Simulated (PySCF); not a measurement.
**Spin-orbit coupling and the first ionisation energy along group 16**

Two-component X2C-1e calculated with PySCF 2.14: MP2 on generalised Hartree-Fock spinors (GMP2), with spin-orbit coupling off and on (screened by Boettger's factors); no Breit or QED terms. Values in eV; the references (NIST) lie between the lowest levels. Elements whose determinants are no pure J levels are left out.

```
                                                                                        element                                   configurations  spin-free  with spin-orbit  shift  reference
               O (x2c-TZVPall-2c with one added diffuse shell each of s, p, d type, 1s2 frozen)                      [He] 2s2 2p4 → [He] 2s2 2p3     13.272           13.282  0.010     13.618
             Se (x2c-TZVPall-2c with one added diffuse shell each of s, p, d type, [Ne] frozen)            [Ar] 3d10 4s2 4p4 → [Ar] 3d10 4s2 4p3      9.289            9.403  0.113      9.752
     Te (x2c-TZVPall-2c with one added diffuse shell each of s, p, d, f type, [Ar] 3d10 frozen)            [Kr] 4d10 5s2 5p4 → [Kr] 4d10 5s2 5p3      8.458            8.686  0.228      9.010
Po (x2c-TZVPall-2c with one added diffuse shell each of s, p, d, f type, [Kr] 4d10 4f14 frozen)  [Xe] 4f14 5d10 6s2 6p4 → [Xe] 4f14 5d10 6s2 6p3      8.029            8.276  0.247      8.418
```

Q: Estimate the missing row, S (x2c-TZVPall-2c with one added diffuse shell each of s, p type, [Ne] frozen).

A: The calculation gives spin-free 9.954; with spin-orbit 9.980; shift 0.025. The reference value is 10.360.

The largest shift is at Po, 0.247 eV, where spin-orbit coupling lowers the species with more electrons by more than the one with fewer (starting occupations 6p1/2^2 6p3/2^2 and 6p1/2^2 6p3/2^1).

What remains against the references is mostly the basis and correlation beyond MP2.
